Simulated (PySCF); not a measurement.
Ligands exchanged one at a time, B F-I. All species are isolated molecules in the gas phase. Strings in code marks are SMILES.

The S1–T1 gap (TDA) from two functionals at the same geometries (B3LYP-D3(BJ)/def2-TZVP), both in PySCF: PBE-D3(BJ)/def2-TZVP and B3LYP-D3(BJ)/def2-TZVP. B3LYP has the VWN-RPA correlation part, as in Gaussian. Excitations are Tamm–Dancoff values on a coarser integration grid. The basis has no diffuse functions, so Rydberg states are missing or too high. Spin–orbit coupling is left out: in the iodides it mixes singlets and triplets and can exceed the gaps shown, so these are gaps between pure-spin states.

| species | B3LYP-D3(BJ)/def2-TZVP (eV) |
|---|---|
| 0 of 3 F replaced by I | 0.25 |
| 1 of 3 F replaced by I (`FB(F)I`) | 0.14 |
| 2 of 3 F replaced by I (`FB(I)I`) | 0.14 |
| 3 of 3 F replaced by I (`IB(I)I`) | 0.14 |

### Question
What does PBE-D3(BJ)/def2-TZVP give for each?

### Answer

- 0 of 3 F replaced by I: 0.26
- 1 of 3 F replaced by I (`FB(F)I`): 0.15
- 2 of 3 F replaced by I (`FB(I)I`): 0.14
- 3 of 3 F replaced by I (`IB(I)I`): 0.15
Over these rows, drawn at random from the members with no instability flagged (it was tested for open shells, ions and some series alone), PBE minus B3LYP-D3(BJ): about +0.01 eV in each row before rounding.
